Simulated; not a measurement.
Crystal: CO, rock salt type, 2 atoms in the cell.

Level of theory: development build, r²SCAN, plane waves, PAW datasets (earlier set, tuned by hand).

Cutoff 1050 eV; k-mesh 15×15×15 Γ-centred; Fermi–Dirac smearing of 0.1 eV; no spin polarisation.

The fit to the energies gives V₀ = 7.746 Å³/atom (a₀ = 3.957 Å), B₀ = 185 GPa, B₀′ = 3.76.

Problem. What pressure does the program print at V = 7.929 Å³/atom, and how far above the lowest computed point (V = 7.693 Å³/atom) does the energy lie?

Solution. -4.14 GPa and 2.21 meV/atom. All points:

```
V (Å³/atom)   a (Å)  E − E(min) (meV/atom)  P (GPa)
      7.222  3.8659                  22.63    14.77
      7.458  3.9075                   6.36     7.54
      7.693  3.9482                   0.00     1.27
      7.929  3.9881                   2.21    -4.14
      8.164  4.0272                  11.82    -8.83
```

The stress includes the program's correction for the finite plane-wave basis.

This cubic structure is a model: it isn't the usual form of the substance at ambient conditions, and such phases are metastable or hypothetical.
